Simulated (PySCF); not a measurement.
Geometries of 2 isomers of C4H6N2, from PBE0-D3(BJ)/def2-SVP geometry optimisation, gas phase (PySCF). One conformer each, no zero-point energy, no frequencies.

Problem. Which is lower in electronic energy at this level?
A.
```xyz
12
angstrom
C      1.813    0.009    0.314
C      0.340    0.117    0.144
N     -0.452    0.947    0.783
C     -1.714    0.703    0.317
C     -1.694   -0.295   -0.625
N     -0.373   -0.658   -0.724
H      2.125    0.743    1.067
H      2.353    0.220   -0.623
H      2.116   -0.993    0.659
H     -2.579    1.257    0.682
H     -2.475   -0.766   -1.216
H      0.003   -1.373   -1.332
```
B.
```xyz
12
angstrom
C      1.777   -1.645   -1.446
C      0.781   -0.790   -1.177
N      1.030    0.453   -0.609
C      0.080    1.170   -0.150
N     -1.279    0.888   -0.161
C     -1.843    0.134    0.680
H      1.576   -2.618   -1.898
H      2.809   -1.378   -1.207
H     -0.255   -1.065   -1.426
H      0.314    2.179    0.224
H     -1.305   -0.354    1.514
H     -2.924   -0.053    0.598
```

Solution. A. That is `c1[nH]c(C)nc1`, 56.1 kcal/mol below the other.

| SMILES | atoms numbered as above | E (Eh) | relative (kcal/mol) | relative (kJ/mol) | dipole (D) |
| --- | --- | --- | --- | --- | --- |
| Cc1ncc[nH]1 | [CH3:1][c:2]1[n:3][cH:4][cH:5][nH:6]1 | -265.05153 | 0.0 | 0.0 | 3.68 |
| C=C/N=C\N=C | [CH2:1]=[CH:2]/[N:3]=[CH:4]\[N:5]=[CH2:6] | -264.96210 | 56.1 | 234.8 | 2.72 |

As drawn, the lower has an aromatic ring and an N–H bond, which the higher lacks; the higher has a C=N bond and a C=C bond outside aromatic rings, which the lower lacks.

Run times: of two timed runs behind this (PBE0-D3(BJ)/def2-SVP geometry optimisation; inputs of 12 atoms), the shorter needed 24 s of wall time and the longer 76 s, on one thread (processor not recorded).
